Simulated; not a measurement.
# Molecular dynamics of C2H7O

The input (input.yaml):

```yaml
crystal:
  periodic: [false, false, false]
  atoms:
    - { symbol: H, position_ang: [-0.9367, 0.9043, -0.6308] }
    - { symbol: C, position_ang: [0.2063, 0.101, -0.5364] }
    - { symbol: C, position_ang: [0.4716, -0.0651, 0.9379] }
    - { symbol: O, position_ang: [-0.0251, -1.0659, -1.2471] }
    - { symbol: H, position_ang: [-1.7562, 1.4371, -0.6871] }
    - { symbol: H, position_ang: [0.9592, 0.6785, -1.0682] }
    - { symbol: H, position_ang: [-0.3386, -0.615, 1.4183] }
    - { symbol: H, position_ang: [0.5562, 0.9098, 1.4117] }
    - { symbol: H, position_ang: [1.4042, -0.6116, 1.1054] }
    - { symbol: H, position_ang: [-0.541, -1.6732, -0.7038] }
magnetization:
  spin_polarized: true
  initial_magnetization: 1
basis:
  gaussian: { orbitals: "6-31G*" }
hamiltonian:
  xc: { name: BHLYP }
md:
  timestep: 0.5
  n_steps: 150
  ensemble: nve
  temperature: 600.0
  initial_velocities: maxwell_boltzmann
  seed: 493409
```

Launched with:

```bash
$ dft run input.yaml --threads 1 --pin off --max-ram 2048MiB --backend cpu --events-out ev --progress --plain --runs-dir out
```

It starts from a rough guess of a transition structure, not a stationary point.

Output, in part (one step line in 3, the closing report, with atoms numbered from 0):

```
md step     0: t =     0.00 fs  T =   600.0 K  F+E_penalty+E_count = -4229.31226276 eV  E_kin = 0.620448 eV  conserved = -4228.69181476 eV  (27 SCF iters)
md step     3: t =     1.50 fs  T =   509.7 K  F+E_penalty+E_count = -4229.21635733 eV  E_kin = 0.527053 eV  conserved = -4228.68930394 eV  (33 SCF iters)
md step     6: t =     3.00 fs  T =   457.5 K  F+E_penalty+E_count = -4229.16181005 eV  E_kin = 0.473103 eV  conserved = -4228.68870664 eV  (33 SCF iters)
md step     9: t =     4.50 fs  T =   498.2 K  F+E_penalty+E_count = -4229.20815371 eV  E_kin = 0.515206 eV  conserved = -4228.69294723 eV  (32 SCF iters)
md step    12: t =     6.00 fs  T =   439.8 K  F+E_penalty+E_count = -4229.14264284 eV  E_kin = 0.454739 eV  conserved = -4228.68790384 eV  (33 SCF iters)
md step    15: t =     7.50 fs  T =   589.8 K  F+E_penalty+E_count = -4229.30230657 eV  E_kin = 0.609928 eV  conserved = -4228.69237902 eV  (33 SCF iters)
md step    18: t =     9.00 fs  T =   666.5 K  F+E_penalty+E_count = -4229.37836530 eV  E_kin = 0.689215 eV  conserved = -4228.68915027 eV  (33 SCF iters)
md step    21: t =    10.50 fs  T =   870.6 K  F+E_penalty+E_count = -4229.59095489 eV  E_kin = 0.900313 eV  conserved = -4228.69064228 eV  (35 SCF iters)
md step    24: t =    12.00 fs  T =  1023.4 K  F+E_penalty+E_count = -4229.75285527 eV  E_kin = 1.058257 eV  conserved = -4228.69459785 eV  (33 SCF iters)
md step    27: t =    13.50 fs  T =   819.3 K  F+E_penalty+E_count = -4229.53346848 eV  E_kin = 0.847194 eV  conserved = -4228.68627415 eV  (33 SCF iters)
md step    30: t =    15.00 fs  T =   956.5 K  F+E_penalty+E_count = -4229.68426084 eV  E_kin = 0.989148 eV  conserved = -4228.69511291 eV  (33 SCF iters)
md step    33: t =    16.50 fs  T =   885.5 K  F+E_penalty+E_count = -4229.60669920 eV  E_kin = 0.915697 eV  conserved = -4228.69100229 eV  (30 SCF iters)
md step    36: t =    18.00 fs  T =   742.6 K  F+E_penalty+E_count = -4229.45535287 eV  E_kin = 0.767869 eV  conserved = -4228.68748363 eV  (29 SCF iters)
md step    39: t =    19.50 fs  T =   927.2 K  F+E_penalty+E_count = -4229.65234839 eV  E_kin = 0.958817 eV  conserved = -4228.69353098 eV  (32 SCF iters)
md step    42: t =    21.00 fs  T =   912.2 K  F+E_penalty+E_count = -4229.63189882 eV  E_kin = 0.943305 eV  conserved = -4228.68859411 eV  (33 SCF iters)
md step    45: t =    22.50 fs  T =  1008.7 K  F+E_penalty+E_count = -4229.73876708 eV  E_kin = 1.043100 eV  conserved = -4228.69566735 eV  (34 SCF iters)
md step    48: t =    24.00 fs  T =   847.5 K  F+E_penalty+E_count = -4229.56558345 eV  E_kin = 0.876403 eV  conserved = -4228.68918031 eV  (35 SCF iters)
md step    51: t =    25.50 fs  T =   790.2 K  F+E_penalty+E_count = -4229.50533291 eV  E_kin = 0.817167 eV  conserved = -4228.68816598 eV  (29 SCF iters)
md step    54: t =    27.00 fs  T =   964.4 K  F+E_penalty+E_count = -4229.69258701 eV  E_kin = 0.997225 eV  conserved = -4228.69536168 eV  (34 SCF iters)
md step    57: t =    28.50 fs  T =   783.2 K  F+E_penalty+E_count = -4229.49585306 eV  E_kin = 0.809873 eV  conserved = -4228.68598024 eV  (34 SCF iters)
md step    60: t =    30.00 fs  T =   943.2 K  F+E_penalty+E_count = -4229.67044527 eV  E_kin = 0.975323 eV  conserved = -4228.69512221 eV  (33 SCF iters)
md step    63: t =    31.50 fs  T =   928.5 K  F+E_penalty+E_count = -4229.65062574 eV  E_kin = 0.960128 eV  conserved = -4228.69049811 eV  (34 SCF iters)
md step    66: t =    33.00 fs  T =   890.2 K  F+E_penalty+E_count = -4229.60969768 eV  E_kin = 0.920499 eV  conserved = -4228.68919852 eV  (36 SCF iters)
md step    69: t =    34.50 fs  T =   958.5 K  F+E_penalty+E_count = -4229.68603310 eV  E_kin = 0.991192 eV  conserved = -4228.69484139 eV  (34 SCF iters)
md step    72: t =    36.00 fs  T =   757.3 K  F+E_penalty+E_count = -4229.46826954 eV  E_kin = 0.783073 eV  conserved = -4228.68519702 eV  (35 SCF iters)
md step    75: t =    37.50 fs  T =   920.1 K  F+E_penalty+E_count = -4229.64748186 eV  E_kin = 0.951409 eV  conserved = -4228.69607260 eV  (34 SCF iters)
md step    78: t =    39.00 fs  T =   781.8 K  F+E_penalty+E_count = -4229.49759891 eV  E_kin = 0.808436 eV  conserved = -4228.68916294 eV  (35 SCF iters)
md step    81: t =    40.50 fs  T =   775.5 K  F+E_penalty+E_count = -4229.49014404 eV  E_kin = 0.801893 eV  conserved = -4228.68825075 eV  (28 SCF iters)
md step    84: t =    42.00 fs  T =  1005.8 K  F+E_penalty+E_count = -4229.73608679 eV  E_kin = 1.040095 eV  conserved = -4228.69599137 eV  (34 SCF iters)
md step    87: t =    43.50 fs  T =   910.1 K  F+E_penalty+E_count = -4229.62724219 eV  E_kin = 0.941067 eV  conserved = -4228.68617471 eV  (33 SCF iters)
md step    90: t =    45.00 fs  T =  1062.3 K  F+E_penalty+E_count = -4229.79403942 eV  E_kin = 1.098496 eV  conserved = -4228.69554337 eV  (33 SCF iters)
md step    93: t =    46.50 fs  T =   913.9 K  F+E_penalty+E_count = -4229.63401866 eV  E_kin = 0.945023 eV  conserved = -4228.68899591 eV  (34 SCF iters)
md step    96: t =    48.00 fs  T =   901.2 K  F+E_penalty+E_count = -4229.62162403 eV  E_kin = 0.931933 eV  conserved = -4228.68969088 eV  (35 SCF iters)
md step    99: t =    49.50 fs  T =   953.9 K  F+E_penalty+E_count = -4229.68231442 eV  E_kin = 0.986434 eV  conserved = -4228.69588045 eV  (33 SCF iters)
md step   102: t =    51.00 fs  T =   733.4 K  F+E_penalty+E_count = -4229.44374165 eV  E_kin = 0.758373 eV  conserved = -4228.68536901 eV  (26 SCF iters)
md step   105: t =    52.50 fs  T =   903.9 K  F+E_penalty+E_count = -4229.62971456 eV  E_kin = 0.934726 eV  conserved = -4228.69498824 eV  (33 SCF iters)
md step   108: t =    54.00 fs  T =   815.0 K  F+E_penalty+E_count = -4229.53208607 eV  E_kin = 0.842742 eV  conserved = -4228.68934449 eV  (34 SCF iters)
md step   111: t =    55.50 fs  T =   850.9 K  F+E_penalty+E_count = -4229.56952452 eV  E_kin = 0.879856 eV  conserved = -4228.68966843 eV  (34 SCF iters)
md step   114: t =    57.00 fs  T =   940.1 K  F+E_penalty+E_count = -4229.66761176 eV  E_kin = 0.972181 eV  conserved = -4228.69543033 eV  (33 SCF iters)
md step   117: t =    58.50 fs  T =   819.9 K  F+E_penalty+E_count = -4229.53426815 eV  E_kin = 0.847874 eV  conserved = -4228.68639397 eV  (33 SCF iters)
md step   120: t =    60.00 fs  T =   992.4 K  F+E_penalty+E_count = -4229.72142009 eV  E_kin = 1.026174 eV  conserved = -4228.69524656 eV  (32 SCF iters)
md step   123: t =    61.50 fs  T =   818.8 K  F+E_penalty+E_count = -4229.53525218 eV  E_kin = 0.846653 eV  conserved = -4228.68859875 eV  (34 SCF iters)
md step   126: t =    63.00 fs  T =   865.6 K  F+E_penalty+E_count = -4229.58500998 eV  E_kin = 0.895132 eV  conserved = -4228.68987797 eV  (34 SCF iters)
md step   129: t =    64.50 fs  T =   955.2 K  F+E_penalty+E_count = -4229.68397237 eV  E_kin = 0.987791 eV  conserved = -4228.69618147 eV  (33 SCF iters)
md step   132: t =    66.00 fs  T =   793.8 K  F+E_penalty+E_count = -4229.50811458 eV  E_kin = 0.820850 eV  conserved = -4228.68726448 eV  (34 SCF iters)
md step   135: t =    67.50 fs  T =   896.9 K  F+E_penalty+E_count = -4229.62145795 eV  E_kin = 0.927429 eV  conserved = -4228.69402931 eV  (33 SCF iters)
md step   138: t =    69.00 fs  T =   745.9 K  F+E_penalty+E_count = -4229.45931530 eV  E_kin = 0.771362 eV  conserved = -4228.68795295 eV  (35 SCF iters)
md step   141: t =    70.50 fs  T =   868.6 K  F+E_penalty+E_count = -4229.58902356 eV  E_kin = 0.898230 eV  conserved = -4228.69079378 eV  (35 SCF iters)
md step   144: t =    72.00 fs  T =   933.4 K  F+E_penalty+E_count = -4229.66055245 eV  E_kin = 0.965222 eV  conserved = -4228.69533034 eV  (34 SCF iters)
md step   147: t =    73.50 fs  T =   838.9 K  F+E_penalty+E_count = -4229.55568799 eV  E_kin = 0.867461 eV  conserved = -4228.68822720 eV  (34 SCF iters)
md step   150: t =    75.00 fs  T =   995.0 K  F+E_penalty+E_count = -4229.72339045 eV  E_kin = 1.028899 eV  conserved = -4228.69449189 eV  (29 SCF iters)
Total energy: -4229.72356099 eV, -155.4394738569 hartree
Atom 0 at    -4.799347     4.462034    -0.702629 Å, force     0.439037     0.985912    -0.198886 eV/Å
Atom 1 at     0.531954    -0.091957    -0.549307 Å, force    -0.386582    -1.965931    -0.992621 eV/Å
Atom 2 at     0.500769    -0.175066     0.912620 Å, force     2.009129     1.945326     0.814529 eV/Å
Atom 3 at     0.093188    -1.260506    -1.197102 Å, force     0.860652     0.421270     0.520048 eV/Å
Atom 4 at    -4.492795     5.150974    -0.841401 Å, force    -0.438971    -0.985920     0.198861 eV/Å
Atom 5 at     0.368328     0.755479    -1.177342 Å, force    -0.153831     0.414568     0.147493 eV/Å
Atom 6 at    -0.454201    -0.130075     1.359061 Å, force    -1.403742    -0.011837     0.367325 eV/Å
Atom 7 at     1.123689     0.603226     1.440521 Å, force    -0.722295    -0.490621    -0.869941 eV/Å
Atom 8 at     0.965735    -1.076489     1.223521 Å, force     0.274730    -1.149756     0.273637 eV/Å
Atom 9 at     0.530260    -2.036927    -0.794774 Å, force    -0.478126     0.836990    -0.260445 eV/Å
Dipole moment:     0.153427    -0.057735     0.299960 e Å
```

The run went to its last step. The conserved energy stayed within 0.67 meV per atom of its start (net change -0.27 meV per atom), so the integration is sound. The system heated up, since it started high on the potential surface and ran downhill. A run of 0.075 ps of so small a system gives no equilibrium averages.

The step under study would form H1–H5 and break H1–C2. These pairs go: H1–H5 0.98 → 0.77 Å, H1–C2 1.40 → 7.01 Å. In the last frame they stand as after the step (other bonds may differ from the relaxed reactants and products). It ends as C2H5O + H2. Pairs count as bonded within 1.25 times the sum of covalent radii (0.12 Å more for H–H).

Last frame:

```xyz
10
Properties=species:S:1:pos:R:3
H -4.799 4.462 -0.703
C 0.532 -0.092 -0.549
C 0.501 -0.175 0.913
O 0.093 -1.260 -1.197
H -4.493 5.151 -0.841
H 0.368 0.755 -1.177
H -0.454 -0.130 1.359
H 1.124 0.603 1.440
H 0.966 -1.077 1.224
H 0.530 -2.037 -0.795
```

The run took 7.6 min on 1 thread of Arm Neoverse V1, on a shared host, peak memory 0.14 GiB.
